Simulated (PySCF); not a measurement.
Isomers of C7H7F and their computed core-level spectra.

Method: delta-SCF UKS SCAN, pcX-2 on the ionised atom, pcseg-1 elsewhere, spin-free X2C (PySCF). Geometries: PBE0-D3(BJ)/def2-SVP; isolated species, one conformer each.

Line lists (1s up to Mg, 2p3/2 beyond; areas count atoms within a level, one atom standing for each set equivalent by bonding):
1. C 1s: 290.15 (area 1), 290.29 (area 1), 290.31 (area 1), 290.47 (area 1), 290.63 (area 1), 290.90 (area 1), 292.55 (area 1) eV; F 1s: 692.85 eV
2. C 1s: 290.23 (area 1), 290.33 (area 2), 290.35 (area 2), 290.52 (area 1), 293.21 (area 1) eV; F 1s: 692.57 eV
3. C 1s: 290.00 (area 1), 290.63 (area 1), 290.91 (area 1), 290.95 (area 1), 290.96 (area 1), 291.56 (area 1), 292.97 (area 1) eV; F 1s: 692.47 eV

Structures:
A. `Cc1cccc(F)c1`
B. `C#C[C@@H]1C[C@]12C[C@@H]2F`
C. `FCc1ccccc1`

Match each list to its structure.

- 1 = A: another candidate has the same counts of sites, so positions decide. C 1s: 290.15 aromatic CH carbon, 290.29 aromatic CH carbon, 290.31 aromatic CH carbon, 290.47 aromatic CH carbon, 290.63 substituted aromatic carbon, 290.90 benzylic-type carbon, 292.55 aromatic C–F carbon; F 1s: 692.85 aryl fluorine.
- 2 = C: no other candidate has these counts of sites. C 1s: 290.23 aromatic CH carbon, 290.33 aromatic CH carbon (×2), 290.35 aromatic CH carbon (×2), 290.52 substituted aromatic carbon, 293.21 sp3 C–F carbon; F 1s: 692.57 alkyl fluorine.
- 3 = B: another candidate has the same counts of sites, so positions decide. C 1s: 290.00 terminal alkyne carbon, 290.63 alkyne carbon, 290.91 three-membered-ring carbon, 290.95 sp3 carbon at a ring junction, 290.96 three-membered-ring carbon, 291.56 propargylic carbon, 292.97 sp3 C–F carbon; F 1s: 692.47 alkyl fluorine.

2 of these hole states are spin-contaminated (⟨S²⟩ up to 0.87, against 0.75; counted from 0.85) and less certain.

Run times: 3 timed runs behind this (inputs of 15 atoms) needed 87 s to 2.1 min of wall time each, on one thread (processor not recorded).
